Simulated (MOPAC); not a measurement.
# C5H3 (SMILES C#CC#C[CH2]): RM1

Aim: the electrostatic solvation energy at fixed shape (COSMO, acetonitrile) of C5H3 at RM1, from 2 runs. 

The results are computed with MOPAC 23.2.5.

8 further runs of the same task are left out: 1 that didn't finish, 7 set aside as unsound or not needed.

## 1. Starting point

C5H3: 8 atoms, total charge 0, spin state doublet. As SMILES, `C#CC#C[CH2]`. The coordinates come from a GFN2-xTB relaxation.

Bond lengths: C1–C2 1.214 Å, C2–C3 1.336 Å, C3–C4 1.238 Å, C4–C5 1.333 Å, C1–H6 1.048 Å, C5–H7 1.077 Å, C5–H8 1.076 Å. Angles: C1–C2–C3 178.8°, C2–C3–C4 173.5°, C3–C4–C5 179.2°, C2–C1–H6 177.5°, C4–C5–H7 120.9°, C4–C5–H8 121.0°, H7–C5–H8 118.1°.

## 2. Energy and forces at RM1

The input, c5h3.mop:

```
1SCF CHARGE=0 GRADIENTS UHF BONDS DISP RM1 AUX(PRECISION=6) THREADS=1
C5H3

C     -0.432980 +1     2.424520 +1     1.466370 +1
C     -0.168570 +1     1.408790 +1     0.856050 +1
C      0.098730 +1     0.280500 +1     0.193090 +1
C      0.210440 +1    -0.769330 +1    -0.454270 +1
C      0.311120 +1    -1.901280 +1    -1.151700 +1
H     -0.703560 +1     3.298080 +1     1.978140 +1
H      0.465140 +1    -1.881960 +1    -2.217410 +1
H      0.219680 +1    -2.859320 +1    -0.670270 +1
```

On the command line:

```bash
$ mopac c5h3.mop
```

c5h3.out:

```text
MOPAC v23.2.5
RM1 CALCULATION RESULTS
[...]
           Empirical Formula: C5 H3  =     8 atoms
      MOLECULAR POINT GROUP   :   Cs
[...]
     SCF FIELD WAS ACHIEVED
[...]
                              SUM =        117.83841 KCAL/MOL = FINAL HEAT OF FORMATION
          TOTAL ENERGY            =       -663.93932 EV
          ELECTRONIC ENERGY       =      -1979.69386 EV
          CORE-CORE REPULSION     =       1315.75453 EV
          COSMO AREA              =        116.50 SQUARE ANGSTROMS
          COSMO VOLUME            =         97.21 CUBIC ANGSTROMS
          GRADIENT NORM           =        114.34537          =       40.42719 PER ATOM
          IONIZATION POTENTIAL    =          8.773511 EV
          ALPHA SOMO LUMO (EV)    =         -8.774  0.705
          BETA  SOMO LUMO (EV)    =         -9.635 -0.399
          NO. OF ALPHA ELECTRONS  =         12
          NO. OF BETA  ELECTRONS  =         11
          MOLECULAR WEIGHT        =         63.0787         POINT GROUP:  Cs
[...]
                             CARTESIAN COORDINATES
   1    C       -0.432980000     2.424520000     1.466370000
   2    C       -0.168570000     1.408790000     0.856050000
   3    C        0.098730000     0.280500000     0.193090000
   4    C        0.210440000    -0.769330000    -0.454270000
   5    C        0.311120000    -1.901280000    -1.151700000
   6    H       -0.703560000     3.298080000     1.978140000
   7    H        0.465140000    -1.881960000    -2.217410000
   8    H        0.219680000    -2.859320000    -0.670270000
           Empirical Formula: C5 H3  =     8 atoms
      MOLECULAR POINT GROUP   :   Cs
[...]
              NET ATOMIC CHARGES AND DIPOLE CONTRIBUTIONS
  ATOM NO.   TYPE          CHARGE      No. of ELECS.   s-Pop       p-Pop
    1          C          -0.155742        4.1557     1.21418     2.94157
    2          C          -0.037660        4.0377     1.13213     2.90553
    3          C          -0.039549        4.0395     1.12972     2.90983
    4          C          -0.076728        4.0767     1.16447     2.91226
    5          C          -0.111989        4.1120     1.16955     2.94244
    6          H           0.198892        0.8011     0.80111
    7          H           0.111355        0.8886     0.88865
    8          H           0.111422        0.8886     0.88858
 DIPOLE           X         Y         Z       TOTAL
 POINT-CHG.    -0.215    -0.202    -0.157     0.334
 HYBRID         0.010     0.086     0.052     0.101
 SUM           -0.205    -0.116    -0.104     0.257
[...]
                    (S**2)  =    0.980015
[...]
 * JOB ENDED NORMALLY *
[...]
```

Run time: 0.04 s. Hardware: 1 thread of Arm Neoverse V2, shared host.

## 3. Energy and gradient at RM1 (COSMO acetonitrile)

The input, mol.mop:

```
rm1 gradients uhf doublet eps=35.7 bonds precise 1scf threads=1 aux(precision=6)
gradient of C5H3

C     -0.432980 +1     2.424520 +1     1.466370 +1
C     -0.168570 +1     1.408790 +1     0.856050 +1
C      0.098730 +1     0.280500 +1     0.193090 +1
C      0.210440 +1    -0.769330 +1    -0.454270 +1
C      0.311120 +1    -1.901280 +1    -1.151700 +1
H     -0.703560 +1     3.298080 +1     1.978140 +1
H      0.465140 +1    -1.881960 +1    -2.217410 +1
H      0.219680 +1    -2.859320 +1    -0.670270 +1
```

On the command line:

```bash
$ mopac mol.mop
```

mol.out:

```text
MOPAC v23.2.5
RM1 CALCULATION RESULTS
[...]
           Empirical Formula: C5 H3  =     8 atoms
      MOLECULAR POINT GROUP   :   Cs
[...]
     SCF FIELD WAS ACHIEVED
[...]
          FINAL HEAT OF FORMATION =        116.36749 KCAL/MOL =     486.88156 KJ/MOL
          VAN DER WAALS AREA      =        116.50 SQUARE ANGSTROMS
          DIELECTRIC ENERGY       =         -0.07911 EV
          COSMO AREA              =        116.50 SQUARE ANGSTROMS
          COSMO VOLUME            =         97.21 CUBIC ANGSTROMS
          GRADIENT NORM           =        113.38253          =       40.08678 PER ATOM
          IONIZATION POTENTIAL    =          8.867039 EV
          ALPHA SOMO LUMO (EV)    =         -8.867  0.567
          BETA  SOMO LUMO (EV)    =         -9.760 -0.494
          NO. OF ALPHA ELECTRONS  =         12
          NO. OF BETA  ELECTRONS  =         11
          MOLECULAR WEIGHT        =         63.0787         POINT GROUP:  Cs
[...]
                             CARTESIAN COORDINATES
   1    C       -0.432980000     2.424520000     1.466370000
   2    C       -0.168570000     1.408790000     0.856050000
   3    C        0.098730000     0.280500000     0.193090000
   4    C        0.210440000    -0.769330000    -0.454270000
   5    C        0.311120000    -1.901280000    -1.151700000
   6    H       -0.703560000     3.298080000     1.978140000
   7    H        0.465140000    -1.881960000    -2.217410000
   8    H        0.219680000    -2.859320000    -0.670270000
           Empirical Formula: C5 H3  =     8 atoms
      MOLECULAR POINT GROUP   :   Cs
[...]
              NET ATOMIC CHARGES AND DIPOLE CONTRIBUTIONS
  ATOM NO.   TYPE          CHARGE      No. of ELECS.   s-Pop       p-Pop
    1          C          -0.134335        4.1343     1.22231     2.91202
    2          C          -0.076000        4.0760     1.13413     2.94187
    3          C          -0.064766        4.0648     1.13054     2.93423
    4          C          -0.079432        4.0794     1.16691     2.91252
    5          C          -0.113040        4.1130     1.17417     2.93887
    6          H           0.217631        0.7824     0.78237
    7          H           0.124741        0.8753     0.87526
    8          H           0.125201        0.8748     0.87480
 DIPOLE           X         Y         Z       TOTAL
 POINT-CHG.    -0.264    -0.240    -0.184     0.401
 HYBRID         0.014     0.073     0.045     0.087
 SUM           -0.250    -0.166    -0.139     0.331
[...]
                    (S**2)  =    0.980251
[...]
 * JOB ENDED NORMALLY *
[...]
```

It took 0.04 s on 1 thread of Arm Neoverse V2, shared host.

## 4. What came out

At RM1:

| quantity | value |
| --- | --- |
| gas phase: total energy | -24.39932 Eh |
| gas phase: dipole moment | 0.26 D |
| gas phase: HOMO energy (over α and β) | -8.77 eV |
| gas phase: LUMO energy (over α and β) | -0.40 eV |
| gas phase: heat of formation at this unrelaxed shape | 117.8 kcal/mol |
| gas phase: ⟨S²⟩ | 0.980 |
| gas phase: largest force on an atom | 2.855 eV/Å |
| COSMO, acetonitrile: dipole moment | 0.33 D |
| COSMO, acetonitrile: HOMO energy (over α and β) | -8.87 eV |
| COSMO, acetonitrile: LUMO energy (over α and β) | -0.49 eV |
| COSMO, acetonitrile: heat of formation at this unrelaxed shape | 116.4 kcal/mol |
| COSMO, acetonitrile: ⟨S²⟩ | 0.980 |
| COSMO, acetonitrile: largest force on an atom | 2.835 eV/Å |
| energy change from gas to solvent at fixed shape | -0.064 eV |

**Reading.** The solvent model (COSMO, acetonitrile) lowers the energy by 0.06 eV (−1.5 kcal/mol) at the same shape. It holds the electrostatic part alone, without cavity or dispersion terms. The largest force (COSMO, acetonitrile) is 2.84 eV/Å: the shape isn't a stationary point for this species at this level. The largest force (gas phase) is 2.86 eV/Å: the shape isn't a stationary point for this species at this level. ⟨S²⟩ (gas phase) is 0.98 where a pure doublet has 0.75: the reference is spin-contaminated. ⟨S²⟩ (COSMO, acetonitrile) is 0.98 where a pure doublet has 0.75: the reference is spin-contaminated.
